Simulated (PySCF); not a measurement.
Molecule: `CC(C)[N+](=O)[O-]`, C$_{3}$H$_{7}$NO$_{2}$.

Geometry (Å), atoms numbered from 1 in this order:
```xyz
13

C    -0.8843   -0.6965   -0.5324
C    -0.0733    0.5245   -0.9148
C     1.4199    0.2645   -0.9893
N    -0.3036    1.6093    0.1131
O    -0.6726    2.6864   -0.2902
O    -0.0832    1.3250    1.2678
H    -0.5657   -1.0724    0.4498
H    -1.9590   -0.4671   -0.4910
H    -0.7314   -1.4870   -1.2811
H    -0.4402    0.9717   -1.8479
H     1.6240   -0.4886   -1.7638
H     1.7897   -0.1125   -0.0249
H     1.9707    1.1808   -1.2470
```

Geometry PBE0-D3(BJ)/def2-SVP throughout; GIAO in PySCF 2.14.0 with density-fitted response routines, gas phase, one conformer, non-relativistic; equivalent atoms averaged; basis pcSseg-1.

For orientation, BHandHLYP gives these shifts δ (against TMS, NH3, H2O at the same level): C2 80.4, C1/C3 22.2, N4 465.1, O5/O6 680.3, H10 4.16, H7/H8/H9/H11/H12/H13 1.48 ppm.

A run gave: C2 82.3, C1/C3 22.4, N4 445.3, O5/O6 670.7, H10 4.16, H7/H8/H9/H11/H12/H13 1.46 ppm (shifts δ (against TMS, NH3, H2O at the same level)).

Which functional was used in that run?
A. CAM-B3LYP
B. wB97X-D
C. LC-wPBE
D. B97-2
E. WP04

Results:

A. N4 tells them apart best: CAM-B3LYP gives 445.3, WP04 gives 426.8, LC-wPBE gives 432.3, wB97X-D gives 434.1, B97-2 gives 418.7 ppm.

Timing: 6 timed runs behind this (inputs of 13 atoms) took 14 to 26 s of wall time each (median 18 s), on one thread of Arm Neoverse V1. Of these: BHandHLYP/pcSseg-1 NMR shielding, 14 s; CAM-B3LYP/pcSseg-1 NMR shielding, 17 s; WP04/pcSseg-1 NMR shielding, 18 s; LC-wPBE/pcSseg-1 NMR shielding, 26 s. This isn't a like-for-like benchmark. The hosts were shared, so the times are rough.
